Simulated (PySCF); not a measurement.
## Telling isomers of C$_{5}$H$_{5}$N apart by NMR

Method: shielding tensors at PBE0/pcSseg-1 (GIAO), coordinates at the GFN2-xTB level, in PySCF (equivalent nuclei averaged, one conformer, relativity neglected, no solvent model).

Scale: $^{1}$H and $^{13}$C against TMS (reference shieldings calculated alike). Where no couplings were computed, multiplicities follow the n + 1 count of equivalent neighbours, and m marks all less simple cases (inequivalent or close neighbours, rings, F or P nearby). Shifts are as computed. Against solution values, carbons near 30 ppm lie about +3 ppm off and those near 130 ppm about +5 ppm (rms about the fit 2.1 ppm; single classes can miss by 10 ppm). Of 1328 compounds with measured shifts, 309 miss one by over three times the rms of a fit or turn the order of signals round; such compounds aren't used in these exercises. Signals without a measured value on file couldn't be tested in this way; 1H shifts scatter by 0.2 ppm about their fit, and single ones miss by 0.5 ppm.

(1) Tabulate the signals of `N#C[C@]12C[C@H]1C2`, `CC#C[C@@H]1C=N1` and their relative energies.

(2) What is the quickest way to tell N#C[C@]12C[C@H]1C2 from CC#C[C@@H]1C=N1?

Results:

(1) 
```json
{"SMILES": "N#C[C@]12C[C@H]1C2", "carbon types": "2×C 1×CH 2×CH2", "δC": "123.6, 37.9, 16.5, -6.6", "δH": "2.52 (m, 1H), 1.78 (m, 2H), 0.88 (m, 2H)", "E rel. (kcal/mol)": "0.0"}
{"SMILES": "CC#C[C@@H]1C=N1", "carbon types": "2×C 2×CH 1×CH3", "δC": "173.8, 88.7, 79.2, 15.1, 4.6", "δH": "10.18 (d, 1H), 2.04 (m, 1H), 1.96 (s, 3H)", "E rel. (kcal/mol)": "33.3"}
```

Energies are electronic energies at PBE0/pcSseg-1 on these geometries, without zero-point or thermal terms, each for the one conformer computed, which needn't be the lowest.

(2) Count the carbon signals: 4 against 5. The first has a three-membered-ring carbon (CH2) at 37.9 ppm, the second a C=N carbon (CH) at 173.8 ppm. Their most deshielded carbons lie at 123.6 and 173.8 ppm. In the proton spectra the most deshielded non-exchanging signals are 2.52 (m, 1H) and 10.18 (d, 1H).

Of two timed runs behind this (PBE0/pcSseg-1 NMR shielding; inputs of 11 atoms), the shorter took 7 s of wall time and the longer 20 s, on one thread of Arm Neoverse V1 or Intel Xeon 6975P-C. The hosts were shared, so the times are rough.
